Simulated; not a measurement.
Input:

```yaml
crystal:
  periodic: [false, false, false]
  atoms:
    - { symbol: "N", position_ang: [-1.64958, 0.179714, 0.198999] }
    - { symbol: C, position_ang: [-0.286451, 0.032385, 0.179305] }
    - { symbol: C, position_ang: [0.496363, -1.060032, 0.590991] }
    - { symbol: S, position_ang: [2.00512, -0.294199, 0.225336] }
    - { symbol: C, position_ang: [0.689699, 0.943099, -0.274385] }
    - { symbol: H, position_ang: [-2.191126, -0.66652, 0.072473] }
    - { symbol: H, position_ang: [-2.009767, 0.961253, -0.333203] }
    - { symbol: H, position_ang: [0.321609, -2.134773, 0.633729] }
    - { symbol: H, position_ang: [0.849969, 2.007687, -0.100943] }
    - { symbol: H, position_ang: [1.857365, -0.019716, -1.189502] }
magnetization:
  spin_polarized: true
basis:
  gaussian: { orbitals: def2-SVP }
hamiltonian:
  xc: pbe0
md:
  timestep: 0.5
  n_steps: 200
  ensemble: nve
  temperature: 100.0
  initial_velocities: maxwell_boltzmann
  seed: 7842
```

Command:

```bash
$ dft run input.yaml --threads 2 --pin off --max-ram 3072MiB --backend cpu --events-out ev --progress --plain --runs-dir out
```

Hardware: 2 threads of Intel(R) Xeon(R) 6975P-C (Granite Rapids), with other jobs on the host.

Task: Roughly how long does this run take, and how much memory?

Result: 6.2 min, with a peak of 0.31 GiB, for 201 ionic steps.
